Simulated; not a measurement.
The input, for the program:

```yaml
crystal:
  periodic: [false, false, false]
  atoms:
    - {symbol: As, position_ang: [0.000000, 0.000000, 0.000000]}
    - {symbol: Na, position_ang: [0.000000, 0.000000, 6.036000]}
basis:
  gaussian: {orbitals: aug-cc-pVDZ}
magnetization: {spin_polarized: true, initial_magnetization: 0}
correlation: {method: mp2, electrons: valence}
```

```sh
$ dft run in.yaml --threads 1 --pin off --events-out ev --progress --plain --max-ram 2393MiB
```

Log:

```
679 factors; integrals over basis functions are off by at most 1.9e-4 eV
mean field evaluation 1: about -65194.1909 eV, gradient 6.6e0 eV
mean field evaluation 2: about -65194.1922 eV, gradient 6.6e0 eV
mean field evaluation 4: about -65194.9887 eV, gradient 9.1e-1 eV
mean field evaluation 8: about -65195.0336 eV, gradient 2.1e-1 eV
mean field evaluation 16: about -65195.2574 eV, gradient 1.5e0 eV
mean field evaluation 32: about -65196.1308 eV, gradient 1.9e0 eV
mean field evaluation 64: about -65196.7543 eV, gradient 8.2e-3 eV
mean field evaluation 96: about -65194.1909 eV, gradient 6.6e0 eV
mean field evaluation 128: about -65195.9965 eV, gradient 2.8e0 eV
mean field evaluation 160: about -65196.7543 eV, gradient 2.1e-6 eV
mean field evaluation 192: about -65198.1898 eV, gradient 3.2e-2 eV
mean field evaluation 224: about -65198.1026 eV, gradient 1.1e0 eV
mean field evaluation 256: about -65198.1963 eV, gradient 1.4e-2 eV
mean field evaluation 288: about -65196.0451 eV, gradient 2.5e0 eV
mean field evaluation 320: about -65194.2999 eV, gradient 6.9e0 eV
mean field evaluation 352: about -65195.7734 eV, gradient 1.8e0 eV
mean field evaluation 384: about -65198.1833 eV, gradient 6.9e-1 eV
mean field evaluation 416: about -65195.0356 eV, gradient 2.6e-5 eV
mean field -65198.19662182 eV, -2395.9895329268 hartree, gradient 3.1e-6 eV, S^2 2.028695; 22 other end points of the search recorded, 0 dependent functions left out
10 core orbitals not correlated: weight in the atoms' cores, before any rotation towards them, 1.000 or more for the frozen orbitals, at most 0.000 for the correlated occupied ones
reference -65198.19662182 eV, -2395.9895329268 hartree; 12, 12 occupied and 41, 41 virtual orbitals, 679 factors
second order -1.83491440 eV of doubles, -0.00000000 eV of singles
Total energy: -65200.03153622 eV, -2396.0569647873 hartree
```

Ran on 1 thread of AMD EPYC 7B13, shared host: 14 s wall, 0.18 GiB peak host memory.
